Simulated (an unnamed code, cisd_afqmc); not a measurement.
Species: F, charge 0, doublet.

Wanted: electron affinity (F- (singlet) against F (doublet)), in eV. UHF or UKS for unpaired electrons; spin-orbit terms are left out. Cores are frozen in correlated methods. Rows without X2C or -DK are non-relativistic. The Monte Carlo rows (phaseless AFQMC, CISD trial, step 0.005/hartree) carry one-sigma bars that omit the constraint's bias. Outlying blocks are dropped, and bars are widened where a walk drifts. Over all cases where full CI ran beside it in this data, AFQMC minus full CI had a median of +0.1 mEh and passed +0.4 mEh in a tenth of the cases. CBS(X,Y): correlation extrapolated as X^-3, Hartree-Fock from the larger set. A bracket is a step between two methods taken in the basis named. Functionals run without relativity, which enters their misses. Double hybrids freeze cores in their MP2 part. '+ core + X2C': CCSD(T) terms for core correlation (cc-pwCVTZ) and scalar relativity (cc-pVTZ-DK). Full CI freezes restricted core orbitals, also for open shells; the composite that ends in it estimates full CI at the basis-set limit. def2-TZVPD holds few diffuse functions, which lowers the functionals' binding of the extra electron.

Measured: 3.40 eV (pymatgen's periodic table).

| level | program | electron affinity (eV) | error against that value |
|---|---|---|---|
| HF/aug-cc-pVTZ | unnamed code | 1.20 | -2.20 |
| wB97X-V/def2-TZVPD | unnamed code | 3.37 | -0.03 |
| B2PLYP/def2-TZVPD | unnamed code | 3.43 | 0.03 |
| CCSD/aug-cc-pVQZ | unnamed code | 3.21 | -0.19 |
| CCSD/CBS(aug-cc-pVTZ,aug-cc-pVQZ) | unnamed code | 3.26 | -0.14 |
| CCSD(T)/aug-cc-pVDZ | unnamed code | 3.23 | -0.17 |
| CCSD(T)/aug-cc-pVTZ | unnamed code | 3.31 | -0.09 |
| CCSDTQ/aug-cc-pVDZ | unnamed code | 3.24 | -0.16 |
| CCSDTQ/aug-cc-pVTZ | unnamed code | 3.31 | -0.09 |
| AFQMC/CISD/aug-cc-pVDZ | cisd_afqmc | 3.25 ± 0.01 | -0.15 |
| FCI/aug-cc-pVDZ | unnamed code | 3.24 | -0.16 |
| CCSD(T)/CBS(aug-cc-pVTZ,aug-cc-pVQZ) + [AFQMC/CISD - CCSD(T)]/aug-cc-pVTZ + core + X2C | unnamed code + cisd_afqmc | 3.43 ± 0.01 | 0.03 |
| CCSD(T)/CBS(aug-cc-pVTZ,aug-cc-pVQZ) + [AFQMC/CISD - CCSD(T)]/aug-cc-pVQZ + core + X2C | unnamed code + cisd_afqmc | 3.44 ± 0.02 | 0.04 |
| CCSD(T)/CBS(aug-cc-pVTZ,aug-cc-pVQZ) + [CCSDT(Q) - CCSD(T)]/aug-cc-pVQZ + [FCI - CCSDT(Q)]/aug-cc-pVDZ + core + X2C | unnamed code | 3.43 | 0.03 |

The unnamed code is a program for electronic structure.
